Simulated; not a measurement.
## Worked example: correlation energy of HSiBe, doublet

Geometry: a point of a breathe scan, not a stationary point.

| atom | x (Å) | y (Å) | z (Å) |
| --- | --- | --- | --- |
| Si | 0.0000 | -0.0090 | 0.9217 |
| Be | 0.0000 | -0.2145 | -2.7592 |
| H | 0.0000 | 2.1690 | -1.0131 |

Basis 6-31G. Only valence electrons are correlated (noble-gas cores frozen), which leaves 7 electrons in 18 orbitals. R marks a restricted (for open shells ROHF) determinant.

Full CI is exact within this basis and frozen core; it isn't the basis-set limit.

RCCSD has a T1 diagnostic of 0.092 and a largest doubles amplitude of 0.26.

Runs differ by some tens of microhartree through their thresholds and, for an open shell, their frozen cores, so steps under 0.03 kcal/mol mean nothing.

```csv
level,total energy (hartree)
RHF,-303.840159
RMP2,-303.913875
RCCSD,-303.973804
RCCSD(T),-303.978154
RCCSDT,-303.978253
RCCSDT(Q),-303.978740
RCCSDTQ,-303.978832
full CI,-303.978834
```

Problem. What is the correlation energy at full CI, and what share of it do RMP2 and RCCSDT recover?

Solution. E(corr) = -303.978834 − (-303.840159) = -0.138675 hartree = -3.774 eV. RMP2: -0.073716 / -0.138675 = 53.16 %. RCCSDT: -0.138094 / -0.138675 = 99.58 %.

Problem. By how many kcal/mol does RCCSD(T) miss full CI (1 hartree = 627.509 kcal/mol), and which steps make up the rest?

Solution. -303.978154 − (-303.978834) = 0.000680 hartree = 0.43 kcal/mol. Steps: RCCSDT − RCCSD(T) = -0.06, RCCSDT(Q) − RCCSDT = -0.31, RCCSDTQ − RCCSDT(Q) = -0.06, full CI − RCCSDTQ = 0.00 kcal/mol. That is within 1 kcal/mol of the reference in this basis, which itself misses far more of the correlation at the basis-set limit.

Run times: 24 timed runs behind this (inputs of 3 atoms) took 0.63 to 55 s of wall time each (median 3.6 s), on one thread of AMD EPYC 7B13. For example: CCSD(T)/6-31G (2 runs), 2.6 to 5 s each; CCSDT(Q)/6-31G (2 runs), 4.8 to 9 s each; CCSDTQ/6-31G (2 runs), 42 to 55 s each. Launch command: `dft run in.yaml --threads 1 --pin off --events-out ev --progress --plain --max-ram 2393MiB`. The times give a sense of scale, and aren't a controlled comparison. The hosts were shared with other jobs. The program was a development build.
